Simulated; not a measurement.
A run for the program: R-RI-MP2/aug-cc-pV(Q+d)Z on CH6Si (SMILES C[SiH3]). Files ending in .json are basis or fitting sets from the Basis Set Exchange.

Input:
```yaml
crystal:
  periodic: [false, false, false]
  atoms:
    - {symbol: C, position_ang: [1.06252027, -0.96973244, 3.52755854]}
    - {symbol: Si, position_ang: [-0.34077481, 0.26981677, 3.48902185]}
    - {symbol: H, position_ang: [1.92750087, -0.56105700, 4.05321606]}
    - {symbol: H, position_ang: [1.36527512, -1.22609948, 2.51216204]}
    - {symbol: H, position_ang: [0.75832450, -1.88488853, 4.03894600]}
    - {symbol: H, position_ang: [-0.76156429, 0.62561892, 4.86831240]}
    - {symbol: H, position_ang: [-1.52490396, -0.27978883, 2.78431829]}
    - {symbol: H, position_ang: [0.06504011, 1.52175871, 2.80450301]}
basis:
  gaussian:
    orbitals: aug-cc-pV_Q+d_Z.json
    fitting: {mean_field: def2-universal-JKFIT, correlation: aug-cc-pVQZ-RIFIT.json}
magnetization: {spin_polarized: false}
correlation: {method: mp2, electrons: outside_noble_gas}
scf: {lower_state_search: off}
```

Program output:

```
WARN dft: RAYON_NUM_THREADS=1 ignored (pool sized by the plan → 1); use --threads N
Functional definition: HF
these checks for a lower state are left out or cut short: stability, starts, cluster_reference, orbital_swaps, neighbouring_geometries, increment
integrals: 0.61 GiB planned
311 factors; integrals over basis functions are off by at most 6.1e0 eV
mean field: 0.92 GiB planned
mean field evaluation 1: about -8986.6890 eV, gradient 2.7e1 eV
mean field evaluation 2: about -8988.4462 eV, gradient 1.1e1 eV
mean field evaluation 4: about -8988.7950 eV, gradient 2.7e-1 eV
mean field evaluation 8: about -8988.7953 eV, gradient 2.0e-6 eV
mean field -8988.79527194 eV, -330.3321334197 hartree, gradient 2.0e-6 eV, S^2 0.000000; 0 other end points of the search recorded, 0 dependent functions left out
6 core orbitals not correlated
842 factors; their error is unknown
reference -8988.79527194 eV, -330.3321334197 hartree; 7, 7 occupied and 432, 432 virtual orbitals, 842 factors
second order -9.28442342 eV of doubles, -0.00000000 eV of singles
Total energy: -8998.07969536 eV, -330.6733296870 hartree
Checks for a lower state left out: stability, starts, cluster_reference, orbital_swaps, neighbouring_geometries, increment
```

The calculation finished and met its thresholds.

Cost: very roughly 5 core-seconds.
